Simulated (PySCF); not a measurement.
H2O, triplet, at the geometry of the source list (a higher spin typed on purpose: for a closed-shell molecule this is an excited state); HF/6-311G** in PySCF.

The PySCF input:
```python
from pyscf import gto, scf

mol = gto.Mole()
mol.atom = '''
    O     0.00700000    0.37900000   -0.00000000
    H    -0.77590000   -0.17530000   -0.00000000
    H     0.76890000   -0.20370000    0.00000000
'''
mol.basis = '6-311g**'
mol.spin = 2
mol.verbose = 4
mol.build()

mf = scf.UHF(mol)
mf.kernel()
mf.analyze()
```

What the program printed (banner, timings and long lists left out):

```
PySCF version 2.14.0

[INPUT] verbose = 4
[INPUT] num. atoms = 3
[INPUT] num. electrons = 10
[INPUT] charge = 0
[INPUT] spin (= nelec alpha-beta = 2S) = 2
[INPUT] symmetry False subgroup None
[INPUT] Mole.unit = angstrom
[INPUT] Symbol           X                Y                Z      unit          X                Y                Z       unit  Magmom
[INPUT]  1 O      0.007000000000   0.379000000000   0.000000000000 AA    0.013228082872   0.716206201210   0.000000000000 Bohr   0.0
[INPUT]  2 H     -0.775900000000  -0.175300000000   0.000000000000 AA   -1.466238500050  -0.331268989636   0.000000000000 Bohr   0.0
[INPUT]  3 H      0.768900000000  -0.203700000000   0.000000000000 AA    1.453010417178  -0.384937211574   0.000000000000 Bohr   0.0

nuclear repulsion = 9.16927409405408
number of shells = 16
number of NR pGTOs = 47
number of NR cGTOs = 30
basis = 6-311g**
ecp = {}

******** <class 'pyscf.scf.uhf.UHF'> ********
method = UHF
initial guess = minao
damping factor = 0
level_shift factor = 0
DIIS = <class 'pyscf.scf.diis.CDIIS'>
diis_start_cycle = 1
diis_space = 8
diis_damp = 0
SCF conv_tol = 1e-09
SCF conv_tol_grad = None
SCF max_cycles = 50
direct_scf = True
direct_scf_tol = 1e-13
number electrons alpha = 6  beta = 4
Set gradient conv threshold to 3.16228e-05
init E= -75.8702858393085

cycle= 1 E= -75.7822993186616  delta_E= 0.088  |g|= 0.245  |ddm|=    2
cycle= 2 E= -75.8074618505676  delta_E= -0.0252  |g|= 0.0969  |ddm|= 0.307
cycle= 3 E= -75.8103627137748  delta_E= -0.0029  |g|= 0.0235  |ddm|= 0.0744
cycle= 4 E= -75.8106763355899  delta_E= -0.000314  |g|= 0.00605  |ddm|= 0.0196
cycle= 5 E= -75.8107073860668  delta_E= -3.11e-05  |g|= 0.00201  |ddm|= 0.00654
cycle= 6 E= -75.8107119107601  delta_E= -4.52e-06  |g|= 0.000665  |ddm|= 0.00314
cycle= 7 E= -75.8107125841519  delta_E= -6.73e-07  |g|= 0.000199  |ddm|= 0.00127
cycle= 8 E= -75.8107126456047  delta_E= -6.15e-08  |g|= 3.95e-05  |ddm|= 0.000455
cycle= 9 E= -75.8107126477343  delta_E= -2.13e-09  |g|= 9.05e-06  |ddm|= 0.000169
cycle= 10 E= -75.8107126478533  delta_E= -1.19e-10  |g|= 1.87e-06  |ddm|= 5.86e-05
Extra cycle  E= -75.8107126478576  delta_E= -4.36e-12  |g|= 1.01e-06  |ddm|= 6.49e-06
converged SCF energy = -75.8107126478576  <S^2> = 2.0055746  2S+1 = 3.0037141
**** SCF Summaries ****
Total Energy =                         -75.810712647857613
Nuclear Repulsion Energy =               9.169274094054083
One-electron Energy =                 -121.192094326056846
Two-electron Energy =                   36.212107584145144
Two-electron Coulomb Energy =           45.072558433164559
DFT Exchange-Correlation Energy =       -8.860450849019415
**** MO energy ****
                             alpha | beta                alpha | beta
MO #1   energy= -20.7892833380914  | -20.7348421060722  occ= 1 | 1
MO #2   energy= -1.60186863090414  | -1.40986480258415  occ= 1 | 1
MO #3   energy= -0.894835626097453 | -0.850925939375024 occ= 1 | 1
MO #4   energy= -0.812181555913861 | -0.718417315731173 occ= 1 | 1
MO #5   energy= -0.787790531046373 | 4.14948860836262e-05 occ= 1 | 0
MO #6   energy= -0.167868874843037 | 0.143454013802341  occ= 1 | 0
MO #7   energy= 0.129762550163541  | 0.208870031670997  occ= 0 | 0
MO #8   energy= 0.483278952232553  | 0.508852740393571  occ= 0 | 0
MO #9   energy= 0.497908553911862  | 0.570695516472504  occ= 0 | 0
MO #10  energy= 0.789824157030365  | 0.885269260480015  occ= 0 | 0
MO #11  energy= 0.834552342364282  | 0.987139906361378  occ= 0 | 0
MO #12  energy= 0.968290856855788  | 1.00452053342402   occ= 0 | 0
MO #13  energy= 1.14539599389586   | 1.21401011275804   occ= 0 | 0
MO #14  energy= 1.39921566049319   | 1.44583904591935   occ= 0 | 0

To work with the spin densities directly, `use mulliken_meta_spin()` only printing them here.

 ** Mulliken spin pop alpha/beta on meta-lowdin orthogonal AOs **
 ** Mulliken Spin Density (per AO)  **
spin_pop of  0 O 1s       -0.00000
spin_pop of  0 O 2s        0.13346
spin_pop of  0 O 3s        0.01262
spin_pop of  0 O 4s        0.00014
spin_pop of  0 O 2px       0.00227
spin_pop of  0 O 2py       0.06864
spin_pop of  0 O 2pz       0.99689
spin_pop of  0 O 3px       0.00048
spin_pop of  0 O 3py       0.00171
spin_pop of  0 O 3pz       0.00227
spin_pop of  0 O 4px       0.00002
spin_pop of  0 O 4py       0.00232
spin_pop of  0 O 4pz       0.00001
spin_pop of  0 O 3dxy     -0.00010
spin_pop of  0 O 3dyz      0.00043
spin_pop of  0 O 3dz^2    -0.00049
spin_pop of  0 O 3dxz      0.00000
spin_pop of  0 O 3dx2-y2    0.00005
spin_pop of  1 H 1s        0.26667
spin_pop of  1 H 2s        0.11431
spin_pop of  1 H 3s        0.00910
spin_pop of  1 H 2px      -0.00035
spin_pop of  1 H 2py      -0.00012
spin_pop of  1 H 2pz       0.00020
spin_pop of  2 H 1s        0.26642
spin_pop of  2 H 2s        0.11424
spin_pop of  2 H 3s        0.00909
spin_pop of  2 H 2px      -0.00034
spin_pop of  2 H 2py      -0.00013
spin_pop of  2 H 2pz       0.00020
 ** Mulliken Spin Density (per atom)  **
spin density of  0 O =      1.22072
spin density of  1 H =      0.38981
spin density of  2 H =      0.38947
 ** Mulliken pop alpha/beta on meta-lowdin orthogonal AOs **
 ** Mulliken pop       alpha | beta **
pop of  0 O 1s        1.00000 | 1.00000
pop of  0 O 2s        0.94358 | 0.81012
pop of  0 O 3s        0.01331 | 0.00069
pop of  0 O 4s        0.00014 | 0.00000
pop of  0 O 2px       0.73232 | 0.73005
pop of  0 O 2py       0.95431 | 0.88568
pop of  0 O 2pz       0.99689 | 0.00000
pop of  0 O 3px       0.00424 | 0.00376
pop of  0 O 3py       0.00205 | 0.00033
pop of  0 O 3pz       0.00227 | 0.00000
pop of  0 O 4px       0.00002 | 0.00000
pop of  0 O 4py       0.00251 | 0.00018
pop of  0 O 4pz       0.00001 | 0.00000
pop of  0 O 3dxy      0.00235 | 0.00245
pop of  0 O 3dyz      0.00043 | 0.00000
pop of  0 O 3dz^2     0.00159 | 0.00208
pop of  0 O 3dxz      0.00000 | 0.00000
pop of  0 O 3dx2-y2    0.00022 | 0.00017
pop of  1 H 1s        0.53582 | 0.26916
pop of  1 H 2s        0.12108 | 0.00676
pop of  1 H 3s        0.01374 | 0.00464
pop of  1 H 2px       0.00075 | 0.00110
pop of  1 H 2py       0.00044 | 0.00056
pop of  1 H 2pz       0.00020 | 0.00000
pop of  2 H 1s        0.53560 | 0.26918
pop of  2 H 2s        0.12100 | 0.00677
pop of  2 H 3s        0.01373 | 0.00464
pop of  2 H 2px       0.00072 | 0.00106
pop of  2 H 2py       0.00047 | 0.00061
pop of  2 H 2pz       0.00020 | 0.00000
In total             6.00000 | 4.00000
 ** Mulliken atomic charges   ( Nelec_alpha | Nelec_beta ) **
charge of  0O =     -0.09176  (     4.65624      3.43552 )
charge of  1H =      0.04574  (     0.67203      0.28222 )
charge of  2H =      0.04601  (     0.67173      0.28226 )
Dipole moment(X, Y, Z, Debye):  0.01180,  0.55422, -0.00000
```
